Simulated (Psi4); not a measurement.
# UB3LYP/6-31G(d) (Cartesian functions) run of [NH3]+ (SMILES [NH3+])

What is the energy change on altering one bond length of [NH3]+ at UB3LYP/6-31G* (Cartesian functions)? 

The calculation is run with Psi4 1.11.

1 further run of the same task is left out (set aside as unsound or not needed).

## 1. The system as given

[NH3]+: 4 atoms, total charge +1, spin state doublet. SMILES: `[NH3+]`. The shape is that of a GFN2-xTB optimisation.

Bond lengths: N1–H2 1.028 Å, N1–H3 1.028 Å, N1–H4 1.028 Å. Angles: H2–N1–H3 120.0°, H2–N1–H4 120.0°, H3–N1–H4 120.0°.

## 2. Energy and forces at UB3LYP/6-31G(d) (Cartesian functions)

Input file run.py:

```python
import numpy as np
from ase.calculators.psi4 import Psi4
from ase import Atoms

a = Atoms(['N', 'H', 'H', 'H'], positions=[
    [0.000140, -0.000820, -0.000330],
    [0.510700, -0.238750, 0.859300],
    [-0.995460, -0.239520, -0.089810],
    [0.484620, 0.479080, -0.769160],
])
calc = Psi4(atoms=a, method='b3lyp', basis='6-31G*', memory='1600MB', num_threads=1, charge=1, multiplicity=2, label='psi4-calc', reference='uks')
calc.psi4.set_options({'puream': False, 'e_convergence': 1e-09, 'd_convergence': 1e-08, 'scf_type': 'pk', 'dft_radial_points': 99, 'dft_spherical_points': 590, 'maxiter': 200})
a.calc = calc

forces = a.get_forces()
print(f'energy: {a.get_potential_energy():.6f} eV')
print('forces / eV A^-1')
print(np.round(forces, 5))
```

Command:

```
$ python run.py
```

psi4-calc.dat:

```text
[...]
  Running in c1 symmetry.
[...]
  Nuclear repulsion =   11.704920460444230
[...]
  Multiplicity = 2
[...]
  Nalpha       = 5
  Nbeta        = 4
[...]
    Number of basis functions: 21
[...]
   @UKS iter   1:   -56.16035585329669    1.58162e-02   1.14071e-02 ADIIS/DIIS
[...]
   @UKS iter   9:   -56.18437316308170   -1.13687e-13   1.43913e-09 DIIS
[...]
   @S^2 Observed:                7.536179383E-01
[...]
    Orbital Energies [Eh]
    ---------------------
    Alpha Occupied:
       1A    -14.783136     2A     -1.267714     3A     -0.878206
       4A     -0.878137     5A     -0.714003
    Alpha Virtual:
       6A     -0.230479     7A     -0.140535     8A     -0.140505
       9A      0.293015    10A      0.367464    11A      0.367667
      12A      0.399723    13A      0.549797    14A      0.549820
      15A      0.714824    16A      1.233964    17A      1.233998
      18A      1.681005    19A      1.898953    20A      1.899289
      21A      3.237997
[...]
  @UKS Final Energy:   -56.18437316308170
   => Energetics <=
    Nuclear Repulsion Energy =             11.7049204604442298
    One-Electron Energy =                 -95.0955899018806008
    Two-Electron Energy =                  33.4167774161312394
    DFT Exchange-Correlation Energy =      -6.2104811377765667
    Empirical Dispersion Energy =           0.0000000000000000
    VV10 Nonlocal Energy =                  0.0000000000000000
    Total Energy =                        -56.1843731630817018
[...]
 Multipole Moments:
 ------------------------------------------------------------------------------------
     Multipole            Electronic (a.u.)      Nuclear  (a.u.)        Total (a.u.)
 ------------------------------------------------------------------------------------
 L = 1.  Multiply by 2.5417464519 to convert [e a0] to [Debye]
 Dipole X            :          0.0000854           -0.0004319           -0.0003464
 Dipole Y            :         -0.0007578            0.0025217            0.0017639
 Dipole Z            :         -0.0002718            0.0010179            0.0007461
 Magnitude           :                                                    0.0019463
[...]
  -Total Gradient:
     Atom            X                  Y                   Z
    ------   -----------------  -----------------  -----------------
       1       -0.000002949131    -0.000142151563    -0.000080770179
       2       -0.000553194725     0.000331494537    -0.000960874982
       3        0.001119228809     0.000326499905     0.000106027471
       4       -0.000562988538    -0.000515831134     0.000935671053
[...]
```

Standard output:

```text
energy: -1528.854667 eV
forces / eV A^-1
[[ 0.00015  0.00731  0.00415]
 [ 0.02845 -0.01705  0.04941]
 [-0.05755 -0.01679 -0.00545]
 [ 0.02895  0.02653 -0.04811]]
```

Wall time 3.9 s (1 thread of Intel Xeon 6975P-C (Granite Rapids), shared host); peak memory 0.36 GiB.

## 3. The distorted shape

Input file h3n.xyz:

```xyz
4
H3N
N     -0.145212    -0.144798     0.230332
H      0.365348    -0.382728     1.089962
H     -1.140812    -0.383498     0.140852
H      0.484620     0.479080    -0.769160
```

Input file run.py:

```python
import psi4

psi4.set_memory('1600 MB')
psi4.set_num_threads(1)
psi4.set_output_file('output.dat', False)

with open('h3n.xyz') as f:
    atoms = ''.join(f.readlines()[2:])
molecule = psi4.geometry('1 2\n' + atoms + 'symmetry c1\nno_reorient\nno_com')

psi4.set_options({
    'basis': '6-31G*',
    'reference': 'uks',
    'puream': False,
    'e_convergence': 1e-09,
    'd_convergence': 1e-08,
    'scf_type': 'pk',
    'dft_radial_points': 99,
    'dft_spherical_points': 590,
    'maxiter': 200,
})

e, wfn = psi4.gradient('B3LYP', return_wfn=True)
psi4.oeprop(wfn, 'QUADRUPOLE', 'WIBERG_LOWDIN_INDICES', 'LOWDIN_CHARGES')
print('gradient / Eh bohr^-1')
print(e.np.round(6))
print(f'energy = {wfn.energy():.10f} Eh')
```

Command:

```
$ python run.py
```

output.dat (excerpt; [...] marks lines left out):

```text
[...]
  Running in c1 symmetry.
[...]
  Nuclear repulsion =   10.794064616452232
[...]
  Multiplicity = 2
[...]
  Nalpha       = 5
  Nbeta        = 4
[...]
    Number of basis functions: 21
[...]
   @UKS iter   1:   -56.11580958591163   -5.77271e-02   1.16039e-02 ADIIS/DIIS
[...]
   @UKS iter  10:   -56.14424745276510   -1.91136e-12   5.04006e-09 DIIS
[...]
   @S^2 Observed:                7.560336399E-01
[...]
  @UKS Final Energy:   -56.14424745276510
   => Energetics <=
    Nuclear Repulsion Energy =             10.7940646164522320
    One-Electron Energy =                 -93.5503654838506975
    Two-Electron Energy =                  32.7511898099390564
    DFT Exchange-Correlation Energy =      -6.1391363953056892
    Empirical Dispersion Energy =           0.0000000000000000
    VV10 Nonlocal Energy =                  0.0000000000000000
    Total Energy =                        -56.1442474527651001
[...]
  -Total Gradient:
     Atom            X                  Y                   Z
    ------   -----------------  -----------------  -----------------
       1       -0.046625108741    -0.046285668428     0.073916926692
       2       -0.002239064188    -0.000479652034    -0.000228206467
       3        0.001189408667    -0.000481504684     0.001940230944
       4        0.047674748546     0.047246823196    -0.075628924510
[...]
 Multipole Moments:
 ------------------------------------------------------------------------------------
     Multipole            Electronic (a.u.)      Nuclear  (a.u.)        Total (a.u.)
 ------------------------------------------------------------------------------------
 L = 1.  Multiply by 2.5417464519 to convert [e a0] to [Debye]
 Dipole X            :          2.3357077           -2.4704919           -0.1347842
 Dipole Y            :          2.3252860           -2.4580272           -0.1327412
 Dipole Z            :         -3.7053025            3.9192504            0.2139479
 Magnitude           :                                                    0.2855883
 L = 2.  Multiply by 1.3450342976 to convert [e a0^2] to [Debye ang]
 Quadrupole XX       :         -8.7503738            6.4900296           -2.2603441
 Quadrupole XY       :         -1.5971754            2.4177066            0.8205313
[...]
```

Standard output:

```text
gradient / Eh bohr^-1
[[-0.046625 -0.046286  0.073917]
 [-0.002239 -0.00048  -0.000228]
 [ 0.001189 -0.000482  0.00194 ]
 [ 0.047675  0.047247 -0.075629]]
energy = -56.1442474528 Eh
```

Wall time 4.2 s (1 thread of Intel Xeon 6975P-C (Granite Rapids), shared host); peak memory 0.35 GiB.

## 4. What came out

At UB3LYP/6-31G* (Cartesian functions):

| quantity | value |
| --- | --- |
| first shape: total energy | -56.18437 Eh |
| first shape: HOMO energy (highest over α and β) | -19.43 eV |
| first shape: LUMO energy (lowest over α and β) | -13.26 eV |
| first shape: ⟨S²⟩ | 0.754 |
| first shape: largest force on an atom | 0.062 eV/Å |
| distorted shape: total energy | -56.14425 Eh |
| distorted shape: HOMO energy (highest over α and β) | -18.86 eV |
| distorted shape: LUMO energy (lowest over α and β) | -12.69 eV |
| distorted shape: ⟨S²⟩ | 0.756 |
| distorted shape: largest force on an atom | 5.200 eV/Å |
| energy change with the N1–H4 bond stretched from 1.028 to 1.336 Å | 1.092 eV |

What this shows: With the N1–H4 bond stretched from 1.028 to 1.336 Å the energy rises by 1.09 eV (105 kJ/mol). The first shape isn't relaxed at this level, so the change isn't measured from a minimum.
